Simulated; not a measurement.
Job for the program: R-CCSD(T)/aug-cc-pVDZ on C3H6 (SMILES C=CC) with ghost functions, monomers drawn apart or pushed together.

Input:
```yaml
crystal:
  periodic: [false, false, false]
  atoms:
    - {symbol: C, position_ang: [-0.62589537, 1.46498312, 5.67173672]}
    - {symbol: C, position_ang: [0.20382535, 0.46497369, 5.94102726]}
    - {symbol: C, position_ang: [-0.15537040, -0.98594085, 5.90353196]}
    - {symbol: H, position_ang: [-1.65998242, 1.28486333, 5.39908843]}
    - {symbol: H, position_ang: [-0.30430563, 2.49759172, 5.71430890]}
    - {symbol: H, position_ang: [1.23192486, 0.69522110, 6.20867001]}
    - {symbol: H, position_ang: [0.01614617, -1.45727889, 6.87543491]}
    - {symbol: H, position_ang: [-1.20153612, -1.13118412, 5.63109670]}
    - {symbol: H, position_ang: [0.46432620, -1.52340799, 5.17987540]}
basis:
  gaussian:
    orbitals: aug-cc-pVDZ
    ghost_atoms:
      - {symbol: H, position_ang: [0.17127357, -0.04073139, 0.52810902]}
      - {symbol: H, position_ang: [0.20180037, -0.44200840, -0.09890561]}
magnetization: {spin_polarized: false}
correlation: {method: ccsd_t, electrons: outside_noble_gas}
scf: {lower_state_search: off}
```

The head of its log:

```
WARN dft: RAYON_NUM_THREADS=1 ignored (pool sized by the plan → 1); use --threads N
Functional definition: HF
these checks for a lower state are left out or cut short: stability, starts, cluster_reference, orbital_swaps, neighbouring_geometries, increment
integrals: 0.35 GiB planned
1384 factors; integrals over basis functions are off by at most 9.6e-4 eV
mean field: 0.32 GiB planned
mean field evaluation 1: about -3183.1255 eV, gradient 3.2e1 eV
mean field evaluation 2: about -3183.1256 eV, gradient 3.2e1 eV
mean field evaluation 4: about -3186.0592 eV, gradient 2.8e0 eV
mean field evaluation 8: about -3186.0910 eV, gradient 9.7e-5 eV
mean field -3186.09100683 eV, -117.0866848908 hartree, gradient 1.8e-6 eV, S^2 0.000000; 0 other end points of the search recorded, 0 dependent functions left out
3 core orbitals not correlated
reference -3186.09100683 eV, -117.0866848908 hartree; 9, 9 occupied and 129, 129 virtual orbitals, 1384 factors
```

Task: Predict the final total energy.

Result: -117.5770 hartree (reference determinant -117.0867, T1 diagnostic 0.010).
